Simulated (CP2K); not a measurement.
**CH6BO− (SMILES [BH3-]OC), step by step**

Wanted: energy and forces (GFN2-xTB), then energy and gradient, then energy and forces, then energy and forces, then energy and forces, then energy and gradient of CH6BO−. 

The results are computed with CP2K 2026.2.

1 further run of the same task is left out (set aside as unsound or not needed).

## (1) The structure to begin with

CH6BO− has 9 atoms, charge -1, and is taken as a singlet. As SMILES, `[BH3-]OC`. One bond was lengthened or shortened from a relaxed shape.

Bond lengths: B1–O2 1.521 Å, O2–C3 1.227 Å, B1–H4 1.235 Å, B1–H5 1.212 Å, B1–H6 1.235 Å, C3–H7 1.111 Å, C3–H8 1.105 Å, C3–H9 1.111 Å. Some angles: B1–O2–C3 113.1°, O2–B1–H4 110.1°, O2–B1–H5 106.6°, O2–B1–H6 110.0°, O2–C3–H7 112.8°, O2–C3–H8 109.6°, O2–C3–H9 112.8°, H4–B1–H5 110.7°, H4–B1–H6 108.7°, H5–B1–H6 110.7°.

## (2) Energy and forces at GFN2-xTB (run 1)

Input file run.inp:

```
&GLOBAL
  PROJECT run
  RUN_TYPE ENERGY_FORCE
  PRINT_LEVEL MEDIUM
&END GLOBAL

&FORCE_EVAL
  METHOD Quickstep
  &DFT
    CHARGE -1
    &QS
      METHOD XTB
      EPS_DEFAULT 1.0E-10
      &XTB
        GFN_TYPE TBLITE
        &TBLITE
          METHOD GFN2
        &END TBLITE
        CHECK_ATOMIC_CHARGES F
      &END XTB
    &END QS
    ! no periodic images
    &POISSON
      PERIODIC NONE
      POISSON_SOLVER ANALYTIC
    &END POISSON
    &SCF
      SCF_GUESS ATOMIC
      EPS_SCF 1.0E-07
      MAX_SCF 150
      ADDED_MOS 4
      &DIAGONALIZATION
        ALGORITHM STANDARD
      &END DIAGONALIZATION
      &MIXING
        METHOD DIRECT_P_MIXING
        ALPHA 0.4
      &END MIXING
    &END SCF
    &PRINT
      &MOMENTS
        PERIODIC F
        REFERENCE COM
        MAX_MOMENT 1
      &END MOMENTS
      &MO ON
        ENERGIES T
        OCCUPATION_NUMBERS T
        NDIGITS 6
        &EACH
          QS_SCF 0
        &END EACH
        ADD_LAST NUMERIC
      &END MO
      &HIRSHFELD OFF
      &END HIRSHFELD
    &END PRINT
  &END DFT
  ! atoms, cell and kinds
  &SUBSYS
    &CELL
      ABC 10.6 11.5 11.3
      PERIODIC NONE
    &END CELL
    &COORD
      B     -0.346691     0.825565    -0.644471
      O      0.499839    -0.423435    -0.452331
      C      0.396370    -0.907230     0.670070
      H     -1.539101     0.561645    -0.462901
      H     -0.158941     1.200145    -1.781661
      H     -0.005861     1.695705     0.163449
      H     -0.642260    -1.221920     0.908580
      H      1.043530    -1.799720     0.750960
      H      0.695610    -0.199630     1.472080
    &END COORD
    &TOPOLOGY
      &CENTER_COORDINATES
      &END CENTER_COORDINATES
    &END TOPOLOGY
  &END SUBSYS
  ! extra output
  &PRINT
    &FORCES ON
    &END FORCES
  &END PRINT
&END FORCE_EVAL
```

Command:

```bash
$ OMP_NUM_THREADS=1 cp2k.psmp -i run.inp > run.out 2>&1
```

Output:

```text
CP2K| version string:                                       CP2K version 2026.2
[...]
 GLOBAL| Method name                                                        CP2K
[...]
 GLOBAL| Run type                                                   ENERGY_FORCE
[...]
                             - Atoms:                                          9
[...]
                             - Spherical basis functions:                     18
[...]
 Number of electrons:                                                         20
[...]
  *** SCF run converged in    13 steps ***
[...]
  Fermi energy:                                                 0.27510282632341
[...]
 ENERGY| Total FORCE_EVAL ( QS ) energy [hartree]            -10.692455387503122
 FORCES| Atomic forces [hartree/bohr]
 FORCES|   Atom     x               y               z               |f|
 FORCES|      1 -1.28391499E-03  4.89379082E-03 -5.49835860E-03   7.47191900E-03
 FORCES|      2  1.12342356E-02  5.85415841E-02 -1.32289347E-01   1.45099264E-01
 FORCES|      3 -7.24764208E-03 -4.64715700E-02  1.01100331E-01   1.11505211E-01
 FORCES|      4  1.52519358E-03 -8.08747946E-04  2.03062116E-04   1.73825284E-03
 FORCES|      5 -7.44454161E-04  8.07910637E-04  3.06301801E-04   1.14050532E-03
 FORCES|      6  2.75242263E-04 -1.79243272E-03 -3.41396273E-04   1.84529802E-03
 FORCES|      7 -9.02992211E-03 -6.69748359E-03  1.16016158E-02   1.61552861E-02
 FORCES|      8  3.67518427E-03 -9.74379306E-03  8.85617009E-03   1.36704145E-02
 FORCES|      9  1.59607760E-03  1.27074179E-03  1.60616201E-02   1.61906729E-02
 FORCES| Sum    -1.75640752E-17  6.20163643E-17  3.12250226E-17
 FORCES| Total atomic force                                       7.16207247E-17
[...]
```

Wall time 0.99 s (1 thread of Intel Xeon Platinum 8375C at 2.90GHz (Ice Lake), shared host); peak memory 0.19 GiB.

## (3) Energy and forces at GFN2-xTB (run 2)

Input file mol.inp:

```
&FORCE_EVAL
 METHOD Quickstep
 &DFT
  CHARGE -1
  MULTIPLICITY 1
  # Quickstep
  &QS
   METHOD XTB
   EPS_DEFAULT 1.0E-10
   &XTB
    GFN_TYPE TBLITE
    &TBLITE
     METHOD GFN2
    &END TBLITE
    CHECK_ATOMIC_CHARGES F
   &END XTB
  &END QS
  # no periodic images
  &POISSON
   PERIODIC NONE
   POISSON_SOLVER ANALYTIC
  &END POISSON
  # self-consistent field
  &SCF
   SCF_GUESS ATOMIC
   EPS_SCF 1.0E-07
   MAX_SCF 150
   ADDED_MOS 4
   &DIAGONALIZATION
    ALGORITHM STANDARD
   &END DIAGONALIZATION
   &MIXING
    METHOD DIRECT_P_MIXING
    ALPHA 0.4
   &END MIXING
  &END SCF
  &PRINT
   &MOMENTS
    PERIODIC F
    REFERENCE COM
    MAX_MOMENT 1
   &END MOMENTS
   &MO ON
    ENERGIES T
    OCCUPATION_NUMBERS T
    NDIGITS 6
    &EACH
     QS_SCF 0
    &END EACH
    ADD_LAST NUMERIC
   &END MO
   &HIRSHFELD OFF
   &END HIRSHFELD
  &END PRINT
 &END DFT
 &SUBSYS
  &CELL
   ABC [angstrom] 10.6 11.5 11.3
   PERIODIC NONE
  &END CELL
  &COORD
   B     -0.340938     0.852464    -0.706878
   O      0.505592    -0.396536    -0.514738
   C      0.396370    -0.907230     0.670070
   H     -1.533348     0.588544    -0.525308
   H     -0.153188     1.227044    -1.844068
   H     -0.000108     1.722604     0.101042
   H     -0.642260    -1.221920     0.908580
   H      1.043530    -1.799720     0.750960
   H      0.695610    -0.199630     1.472080
  &END COORD
  &TOPOLOGY
   &CENTER_COORDINATES
   &END CENTER_COORDINATES
  &END TOPOLOGY
 &END SUBSYS
 &PRINT
  &FORCES ON
  &END FORCES
 &END PRINT
&END FORCE_EVAL

&GLOBAL
 PROJECT_NAME mol
 RUN_TYPE ENERGY_FORCE
 PRINT_LEVEL MEDIUM
&END GLOBAL
```

Command:

```bash
$ OMP_NUM_THREADS=1 cp2k.psmp mol.inp > mol.out
```

Output:

```text
CP2K| version string:                                       CP2K version 2026.2
[...]
 GLOBAL| Method name                                                        CP2K
[...]
 GLOBAL| Run type                                                   ENERGY_FORCE
[...]
                             - Atoms:                                          9
[...]
                             - Spherical basis functions:                     18
[...]
 Number of electrons:                                                         20
[...]
  *** SCF run converged in    13 steps ***
[...]
  Fermi energy:                                                 0.27362965864094
[...]
 ENERGY| Total FORCE_EVAL ( QS ) energy [hartree]            -10.705743894399683
 FORCES| Atomic forces [hartree/bohr]
 FORCES|   Atom     x               y               z               |f|
 FORCES|      1 -5.53089948E-04  2.30371710E-03 -2.53309832E-03   3.46837254E-03
 FORCES|      2  4.59498071E-03  2.33840273E-02 -5.30150595E-02   5.81250644E-02
 FORCES|      3 -2.70451831E-03 -1.82277389E-02  3.90944369E-02   4.32196701E-02
 FORCES|      4  6.25554737E-04 -4.00822754E-04  9.52962392E-05   7.49038706E-04
 FORCES|      5 -3.89000568E-04  4.34312850E-04  1.19805300E-04   5.95233067E-04
 FORCES|      6  1.21498138E-04 -8.15891641E-04 -1.42974021E-04   8.37187278E-04
 FORCES|      7 -3.96585915E-03 -2.91461757E-03  5.20666867E-03   7.16466560E-03
 FORCES|      8  1.58388691E-03 -4.30099853E-03  3.99787877E-03   6.08196686E-03
 FORCES|      9  6.86547480E-04  5.38012173E-04  7.17704591E-03   7.22985425E-03
 FORCES| Sum    -1.01915004E-16  1.88651178E-17  4.77048956E-17
 FORCES| Total atomic force                                       1.14097843E-16
[...]
```

Wall time 1 s (1 thread of Intel Xeon Platinum 8375C at 2.90GHz (Ice Lake), shared host); peak memory 0.19 GiB.

## (4) Energy and forces at GFN2-xTB (run 3)

Input file molecule.inp:

```
&GLOBAL
  PROJECT molecule
  RUN_TYPE ENERGY_FORCE
  PRINT_LEVEL MEDIUM
&END

&FORCE_EVAL
  METHOD Quickstep
  &DFT
    CHARGE -1
    &QS
      METHOD XTB
      EPS_DEFAULT 1.0E-10
      &XTB
        GFN_TYPE TBLITE
        &TBLITE
          METHOD GFN2
        &END
        CHECK_ATOMIC_CHARGES F
      &END
    &END
    &POISSON
      PERIODIC NONE
      POISSON_SOLVER ANALYTIC
    &END
    &SCF
      SCF_GUESS ATOMIC
      EPS_SCF 1.0E-07
      MAX_SCF 150
      ADDED_MOS 4
      &DIAGONALIZATION
        ALGORITHM STANDARD
      &END
      &MIXING
        METHOD DIRECT_P_MIXING
        ALPHA 0.4
      &END
    &END
    &PRINT
      &MOMENTS
        PERIODIC F
        REFERENCE COM
        MAX_MOMENT 1
      &END
      &MO ON
        ENERGIES T
        OCCUPATION_NUMBERS T
        NDIGITS 6
        &EACH
          QS_SCF 0
        &END
        ADD_LAST NUMERIC
      &END
      &HIRSHFELD OFF
      &END
    &END
  &END
  &SUBSYS
    &CELL
      ABC 10.6 11.5 11.4
      PERIODIC NONE
    &END
    &COORD
      B     -0.335193     0.879324    -0.769193
      O      0.511337    -0.369676    -0.577053
      C      0.396370    -0.907230     0.670070
      H     -1.527603     0.615404    -0.587623
      H     -0.147443     1.253904    -1.906383
      H      0.005637     1.749464     0.038727
      H     -0.642260    -1.221920     0.908580
      H      1.043530    -1.799720     0.750960
      H      0.695610    -0.199630     1.472080
    &END
    &TOPOLOGY
      &CENTER_COORDINATES
      &END
    &END
  &END
  &PRINT
    &FORCES ON
    &END
  &END
&END
```

Command:

```bash
$ OMP_NUM_THREADS=1 cp2k.psmp -i molecule.inp > molecule.out 2>&1
```

Output:

```text
CP2K| version string:                                       CP2K version 2026.2
[...]
 GLOBAL| Method name                                                        CP2K
[...]
 GLOBAL| Run type                                                   ENERGY_FORCE
[...]
                             - Atoms:                                          9
[...]
                             - Spherical basis functions:                     18
[...]
 Number of electrons:                                                         20
[...]
  *** SCF run converged in    13 steps ***
[...]
  Fermi energy:                                                 0.27013728913797
[...]
 ENERGY| Total FORCE_EVAL ( QS ) energy [hartree]            -10.709418833504520
 FORCES| Atomic forces [hartree/bohr]
 FORCES|   Atom     x               y               z               |f|
 FORCES|      1  1.37523226E-05  8.60452035E-05  1.49338471E-04   1.72901366E-04
 FORCES|      2  1.13312330E-04 -2.10852118E-05 -1.16008087E-04   1.63530261E-04
 FORCES|      3 -1.24743066E-04 -1.12674821E-04  1.16371395E-04   2.04447424E-04
 FORCES|      4 -7.81904079E-05 -3.96696222E-05 -4.04540471E-05   9.65605962E-05
 FORCES|      5 -1.47591872E-05  2.41423252E-05 -4.80467415E-05   5.57599753E-05
 FORCES|      6 -1.08516007E-05 -1.75326108E-05 -4.56074210E-05   5.00518384E-05
 FORCES|      7  3.02020161E-05  8.76918222E-05 -2.45190682E-05   9.59333214E-05
 FORCES|      8  3.00149360E-05 -3.71333573E-05 -7.17738932E-06   4.82835119E-05
 FORCES|      9  4.12626578E-05  3.02162721E-05  1.61028883E-05   5.36184021E-05
 FORCES| Sum     2.20838430E-17 -6.33580645E-17  2.08708918E-17
 FORCES| Total atomic force                                       7.02675927E-17
[...]
```

Run time: 1.1 s. Hardware: 1 thread of Intel Xeon Platinum 8375C at 2.90GHz (Ice Lake), shared host; peak memory 0.19 GiB.

(Part 1 of 2 ends here.)
